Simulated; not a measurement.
CsCl-type TlCl, treated with r²SCANh (PAW).

Run with plane-wave cutoff 600 eV, 6×6×6 k mesh, finite displacements, scalar-relativistic PAW data made under PBE.

Cell (relaxed at this level):

Space group Pm-3m (No. 221); a = 3.840 Å, b = 3.840 Å, c = 3.840 Å, α = 90.00°, β = 90.00°, γ = 90.00°

| atom | site | symmetry | x | y | z |
|---|---|---|---|---|---|
| Tl | 1a | m-3m | 0.0000 | 0.0000 | 0.0000 |
| Cl | 1b | m-3m | 0.5000 | 0.5000 | 0.5000 |

### Question
What does this level give for the TO(Γ) frequency?

### Answer

- TO(Γ) frequency = 45 cm⁻¹

Spin–orbit coupling is not included; it can shift volumes and moduli of such heavy elements.
